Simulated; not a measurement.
# Energy of Te (space group No. 69) less that of trigonal Te, by level of theory

The No. 69 (Fmmm) phase is hypothetical: a cell of Te generated from the black-phosphorus structure and relaxed. No measured value is used here.

```csv
level (code),value (meV/atom)
PBE,131
PBEsol,93
PBE-D3(BJ),90
```

Each level is taken at its own relaxed cell. The program's density-functional and Hartree–Fock values are scalar-relativistic unless marked +SOC, with PAW data made under PBE.

The program is a quantum-chemistry and plane-wave code.
